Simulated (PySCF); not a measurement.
# C5H8O (cyclopentanone): levels of theory compared

We compute a comparison of 6 runs (HF/STO-3G, HF/3-21G, HF/6-31G, HF/def2-SVP, PBE0/3-21G, B3LYP/6-31G*) of C5H8O (cyclopentanone). Input form: a Python script.

The calculation is run with PySCF 2.14.0.

## 1. The structure to begin with

C5H8O has 14 atoms, charge 0, and is taken as a singlet. SMILES: `O=C1CCCC1`. The shape is that of a PBE0-D4/def2-TZVP optimisation. This is one conformer, not always the lowest.

Bond lengths: O1–C2 1.201 Å, C2–C3 1.520 Å, C3–C4 1.524 Å, C4–C5 1.533 Å, C2–C6 1.520 Å, C5–C6 1.524 Å, C3–H7 1.097 Å, C3–H8 1.090 Å, C4–H9 1.091 Å, C4–H10 1.095 Å, C5–H11 1.095 Å, C5–H12 1.091 Å, C6–H13 1.097 Å, C6–H14 1.091 Å. Some angles: O1–C2–C3 125.9°, O1–C2–C6 125.9°, C3–C2–C6 108.3°, C2–C3–C4 104.9°, C3–C4–C5 103.8°, C4–C5–C6 103.8°, C2–C6–C5 104.9°, C2–C3–H7 106.7°, C2–C3–H8 110.9°, C4–C3–H7 111.1°.

## 2. Energy and gradient at HF/STO-3G (run 1)

Contents of input.py:

```python
from pyscf import gto

mol = gto.M(
    atom='''
O      0.035290    -2.486020     0.566030
C      0.018160    -1.315220     0.299840
C      0.667910    -0.207710     1.112590
C      0.622510     1.018570     0.209030
C     -0.646090     0.811200    -0.626830
C     -0.656740    -0.686570    -0.907970
H      0.045500    -0.063810     2.004240
H      1.657730    -0.507290     1.458520
H      0.617400     1.960900     0.758410
H      1.498250     1.029490    -0.447790
H     -1.525400     1.085160    -0.035010
H     -0.660970     1.421140    -1.531040
H     -0.035930    -0.929230    -1.779020
H     -1.637620    -1.130610    -1.080990
''',
    verbose=4,
    basis='sto-3g',
    max_memory=1860,
)

mf = mol.RHF()
mf.conv_tol = 1e-10
mf.kernel()
if not mf.converged:
    mf = mf.newton().run(mf.mo_coeff, mf.mo_occ)

e_final = mf.e_tot
print('Final energy', e_final)
grad = mf.nuc_grad_method().kernel()
mf.analyze()
```

Run with:

```
$ OMP_NUM_THREADS=1 python input.py
```

The program printed:

```text
PySCF version 2.14.0

[... 73 lines left out ...]
Final energy -265.54386960049135
[... 15 lines left out ...]
Two-electron Energy =                  328.816276881344322
[... 5 lines left out ...]
MO #2   energy= -11.1141488415279  occ= 2
[... 3 lines left out ...]
MO #6   energy= -11.0470208216398  occ= 2
[... 3 lines left out ...]
MO #10  energy= -0.890107685670742 occ= 2
[... 3 lines left out ...]
MO #14  energy= -0.596893856865391 occ= 2
[... 3 lines left out ...]
MO #18  energy= -0.48084764935157  occ= 2
[... 3 lines left out ...]
MO #22  energy= -0.392870680000147 occ= 2
[... 3 lines left out ...]
MO #26  energy= 0.588554897693616  occ= 0
[... 3 lines left out ...]
MO #30  energy= 0.709133985026726  occ= 0
[... 3 lines left out ...]
MO #34  energy= 0.792422337699984  occ= 0
[... 3 lines left out ...]
MO #38  energy= 1.04541798474886   occ= 0
[... 16 lines left out ...]
pop of  2 C 2pz           1.01879
pop of  3 C 1s            1.99979
pop of  3 C 2s            1.02517
pop of  3 C 2px           1.00885
pop of  3 C 2py           1.00543
pop of  3 C 2pz           1.00824
pop of  4 C 1s            1.99979
pop of  4 C 2s            1.02519
pop of  4 C 2px           1.00884
pop of  4 C 2py           0.98959
pop of  4 C 2pz           1.02408
pop of  5 C 1s            1.99979
pop of  5 C 2s            1.03094
pop of  5 C 2px           1.03466
pop of  5 C 2py           0.99723
pop of  5 C 2pz           1.02443
pop of  6 H 1s            0.96095
pop of  7 H 1s            0.95900
pop of  8 H 1s            0.96804
pop of  9 H 1s            0.97183
pop of  10 H 1s           0.97183
pop of  11 H 1s           0.96804
pop of  12 H 1s           0.96092
pop of  13 H 1s           0.95900
 ** Mulliken atomic charges  **
charge of    0O =     -0.16805
charge of    1C =      0.15671
charge of    2C =     -0.08702
charge of    3C =     -0.04748
charge of    4C =     -0.04750
charge of    5C =     -0.08705
charge of    6H =      0.03905
charge of    7H =      0.04100
charge of    8H =      0.03196
charge of    9H =      0.02817
charge of   10H =      0.02817
charge of   11H =      0.03196
charge of   12H =      0.03908
charge of   13H =      0.04100
Dipole moment(X, Y, Z, Debye): -0.02820,  1.90998, -0.43445
```

Run time: 4.5 s. Hardware: 1 thread of Intel Xeon at 2.50GHz (Skylake/Cascade Lake), shared host; peak memory 0.12 GiB.

## 3. Energy and forces at HF/3-21G (run 2)

Contents of calc.py:

```python
# O=C1CCCC1
from pyscf import gto

system = gto.M(
    atom='''
O      0.066688    -4.697897     1.069642
C      0.034317    -2.485406     0.566615
C      1.262167    -0.392515     2.102490
C      1.176373     1.924818     0.395009
C     -1.220933     1.532946    -1.184537
C     -1.241059    -1.297429    -1.715815
H      0.085983    -0.120583     3.787465
H      3.132656    -0.958639     2.756203
H      1.166717     3.705564     1.433187
H      2.831282     1.945454    -0.846200
H     -2.882588     2.050655    -0.066159
H     -1.249052     2.685565    -2.893246
H     -0.067898    -1.755990    -3.361861
H     -3.094653    -2.136543    -2.042775
''',
    spin=0,
    verbose=3,
    charge=0,
    basis='3-21g',
    max_memory=1860,
    unit='bohr',
)

hf = system.RHF()
hf.conv_tol = 1e-10
hf.kernel()
if not hf.converged:
    hf = hf.newton().run(hf.mo_coeff, hf.mo_occ)

etot = hf.e_tot
print('E = %.10f Eh' % etot)
grad = hf.nuc_grad_method().kernel()
hf.analyze()
```

Run with:

```
$ OMP_NUM_THREADS=1 python calc.py
```

The program printed:

```text
converged SCF energy = -267.366734869075
[... 13 lines left out ...]
MO #4   energy= -11.178285440278   occ= 2
[... 5 lines left out ...]
MO #10  energy= -0.942869873881425 occ= 2
[... 5 lines left out ...]
MO #16  energy= -0.59338006441924  occ= 2
[... 5 lines left out ...]
MO #22  energy= -0.466836376901263 occ= 2
[... 5 lines left out ...]
MO #28  energy= 0.327972213585183  occ= 0
[... 5 lines left out ...]
MO #34  energy= 0.414157149426972  occ= 0
[... 5 lines left out ...]
MO #40  energy= 0.965484538072853  occ= 0
[... 5 lines left out ...]
MO #46  energy= 1.07985940486075   occ= 0
[... 5 lines left out ...]
MO #52  energy= 1.26116965850942   occ= 0
[... 5 lines left out ...]
MO #58  energy= 1.40238270818896   occ= 0
[... 5 lines left out ...]
MO #64  energy= 1.96960866632427   occ= 0
[... 5 lines left out ...]
MO #70  energy= 3.68538576514454   occ= 0
[... 15 lines left out ...]
Dipole moment(X, Y, Z, Debye): -0.04574,  3.09943, -0.70526
```

Run time: 9 s. Hardware: 1 thread of Intel Xeon at 2.50GHz (Skylake/Cascade Lake), shared host; peak memory 0.14 GiB.

Runs 3 to 4 aren't shown in full; the table further down has their settings and results.

## 4. Energy and forces at PBE0/3-21G (run 5)

input.py, as its differences from that of step 2:

```diff
@@ -1,2 +1,3 @@
-from pyscf import gto
+# O=C1CCCC1
+from pyscf import gto, dft
 
@@ -19,16 +20,18 @@
 ''',
+    max_memory=1860,
+    charge=0,
     verbose=4,
-    basis='sto-3g',
-    max_memory=1860,
+    basis='3-21g',
 )
 
-mf = mol.RHF()
-mf.conv_tol = 1e-10
-mf.kernel()
-if not mf.converged:
-    mf = mf.newton().run(mf.mo_coeff, mf.mo_occ)
+myscf = dft.RKS(mol, xc='pbe0')
+myscf.grids.level = 5
+myscf.conv_tol = 1e-10
+myscf.kernel()
+if not myscf.converged:
+    myscf = myscf.newton().run(myscf.mo_coeff, myscf.mo_occ)
 
-e_final = mf.e_tot
-print('Final energy', e_final)
-grad = mf.nuc_grad_method().kernel()
-mf.analyze()
+e_final = myscf.e_tot
+print('E = %.10f Eh' % e_final)
+grad = myscf.nuc_grad_method().kernel()
+myscf.analyze()
```

Run with:

```
$ OMP_NUM_THREADS=1 python input.py
```

The program printed:

```text
PySCF version 2.14.0

[... 101 lines left out ...]
DFT Exchange-Correlation Energy =      -38.321738125135710
[... 8 lines left out ...]
MO #7   energy= -1.09018362328638  occ= 2
[... 6 lines left out ...]
MO #14  energy= -0.478424562468747 occ= 2
[... 6 lines left out ...]
MO #21  energy= -0.345762015881508 occ= 2
[... 6 lines left out ...]
MO #28  energy= 0.184014750270314  occ= 0
[... 6 lines left out ...]
MO #35  energy= 0.289331221643917  occ= 0
[... 6 lines left out ...]
MO #42  energy= 0.767731889191076  occ= 0
[... 6 lines left out ...]
MO #49  energy= 0.885943040168332  occ= 0
[... 6 lines left out ...]
MO #56  energy= 1.0931546917699    occ= 0
[... 6 lines left out ...]
MO #63  energy= 1.60891526292704   occ= 0
[... 6 lines left out ...]
MO #70  energy= 3.3291903099654    occ= 0
[... 48 lines left out ...]
pop of  5 C 2s            1.00591
pop of  5 C 3s            0.00128
pop of  5 C 2px           1.11674
pop of  5 C 2py           1.02766
pop of  5 C 2pz           1.08128
pop of  5 C 3px           0.00179
pop of  5 C 3py           0.00388
pop of  5 C 3pz           0.00354
pop of  6 H 1s            0.86690
pop of  6 H 2s            0.01031
pop of  7 H 1s            0.86623
pop of  7 H 2s            0.01125
pop of  8 H 1s            0.88518
pop of  8 H 2s            0.00964
pop of  9 H 1s            0.89138
pop of  9 H 2s            0.00935
pop of  10 H 1s           0.89140
pop of  10 H 2s           0.00934
pop of  11 H 1s           0.88518
pop of  11 H 2s           0.00964
pop of  12 H 1s           0.86684
pop of  12 H 2s           0.01031
pop of  13 H 1s           0.86620
pop of  13 H 2s           0.01124
 ** Mulliken atomic charges  **
charge of    0O =     -0.34086
charge of    1C =      0.30612
charge of    2C =     -0.24143
charge of    3C =     -0.19093
charge of    4C =     -0.19098
charge of    5C =     -0.24151
charge of    6H =      0.12280
charge of    7H =      0.12252
charge of    8H =      0.10518
charge of    9H =      0.09927
charge of   10H =      0.09926
charge of   11H =      0.10518
charge of   12H =      0.12285
charge of   13H =      0.12255
Dipole moment(X, Y, Z, Debye): -0.03909,  2.62552, -0.59747
```

It took 52 s on 1 thread of Intel Xeon at 2.50GHz (Skylake/Cascade Lake), shared host; peak memory 0.74 GiB.

## 5. Energy and forces at B3LYP/6-31G(d) (Cartesian functions) (run 6)

Contents of run.py:

```python
from pyscf import gto, dft

system = gto.M(
    atom='''
O    0.035290  -2.486020   0.566030
C    0.018160  -1.315220   0.299840
C    0.667910  -0.207710   1.112590
C    0.622510   1.018570   0.209030
C   -0.646090   0.811200  -0.626830
C   -0.656740  -0.686570  -0.907970
H    0.045500  -0.063810   2.004240
H    1.657730  -0.507290   1.458520
H    0.617400   1.960900   0.758410
H    1.498250   1.029490  -0.447790
H   -1.525400   1.085160  -0.035010
H   -0.660970   1.421140  -1.531040
H   -0.035930  -0.929230  -1.779020
H   -1.637620  -1.130610  -1.080990
''',
    max_memory=1860,
    spin=0,
    cart=True,
    basis='6-31g*',
    verbose=3,
)

calc0 = dft.RKS(system, xc='b3lyp')
calc0.conv_tol = 1e-10
calc0.grids.level = 5
calc0.kernel()
if not calc0.converged:
    calc0 = calc0.newton().run(calc0.mo_coeff, calc0.mo_occ)

energy = calc0.e_tot
print('E = %.10f Eh' % energy)
grad = calc0.nuc_grad_method().kernel()
dip = calc0.dip_moment()
pop, q = calc0.mulliken_pop()
```

Run with:

```
$ OMP_NUM_THREADS=1 python run.py
```

The program printed:

```text
converged SCF energy = -270.571983315317
[... 9 lines left out ...]
Dipole moment(X, Y, Z, Debye): -0.04128,  2.79465, -0.63587
[... 82 lines left out ...]
pop of  5  C 3px          0.35379
pop of  5  C 3py          0.24923
pop of  5  C 3pz          0.30699
pop of  5  C 3dxx         0.00535
pop of  5  C 3dxy         0.00820
pop of  5  C 3dxz         0.00851
pop of  5  C 3dyy        -0.00369
pop of  5  C 3dyz         0.00735
pop of  5  C 3dzz        -0.00031
pop of  6  H 1s           0.52204
pop of  6  H 2s           0.30648
pop of  7  H 1s           0.52489
pop of  7  H 2s           0.30418
pop of  8  H 1s           0.53133
pop of  8  H 2s           0.32336
pop of  9  H 1s           0.53100
pop of  9  H 2s           0.32395
pop of  10  H 1s          0.53100
pop of  10  H 2s          0.32399
pop of  11  H 1s          0.53133
pop of  11  H 2s          0.32336
pop of  12  H 1s          0.52205
pop of  12  H 2s          0.30638
pop of  13  H 1s          0.52487
pop of  13  H 2s          0.30415
 ** Mulliken atomic charges  **
charge of    0O =     -0.44421
charge of    1C =      0.44355
charge of    2C =     -0.35045
charge of    3C =     -0.28200
charge of    4C =     -0.28201
charge of    5C =     -0.35053
charge of    6H =      0.17148
charge of    7H =      0.17094
charge of    8H =      0.14531
charge of    9H =      0.14504
charge of   10H =      0.14501
charge of   11H =      0.14531
charge of   12H =      0.17157
charge of   13H =      0.17098
```

Run time: 1.8 min. Hardware: 1 thread of Intel Xeon at 2.50GHz (Skylake/Cascade Lake), shared host; peak memory 1.1 GiB.

## 6. All runs side by side

| run | level | integration grid | Cartesian functions | energy (Eh) | dipole moment (D) | HOMO energy (eV) | LUMO energy (eV) | wall time |
| --- | --- | --- | --- | --- | --- | --- | --- | --- |
| 1 | HF/STO-3G | – | no | -265.543870 | 1.96 | -8.41 | 8.26 | 4.5 s |
| 2 | HF/3-21G | – | no | -267.366735 | 3.18 | -10.45 | 4.37 | 9 s |
| 3 | HF/6-31G | – | no | -268.745721 | 3.66 | -10.66 | 3.98 | 18 s |
| 4 | HF/def2-SVP | – | no | -268.664614 | 3.38 | -10.79 | 3.88 | 45 s |
| 5 | PBE0/3-21G | 5 | no | -268.779292 | 2.69 | -6.57 | 0.08 | 52 s |
| 6 | B3LYP/6-31G* (Cartesian functions) | 5 | yes | -270.571983 | 2.87 | -6.39 | -0.31 | 1.8 min |

## 7. Outcome

```
                       quantity          value
            run 6: total energy  -270.57198 Eh
           run 6: dipole moment         2.87 D
             run 6: HOMO energy       -6.39 eV
             run 6: LUMO energy       -0.31 eV
           run 6: HOMO–LUMO gap        6.08 eV
run 6: largest force on an atom     1.030 eV/Å
```

What this shows: The dipole moment (its size) runs from 1.96 D (HF/STO-3G) to 3.66 D (HF/6-31G). The HOMO–LUMO gap runs from 6.08 eV (B3LYP/6-31G*) to 16.67 eV (HF/STO-3G). The two ends differ in method and basis. Totals of different functionals can't be ranked against each other. In run 1 the basis is minimal, so the values are rough. All runs together took 3.9 min, the longest 1.8 min.
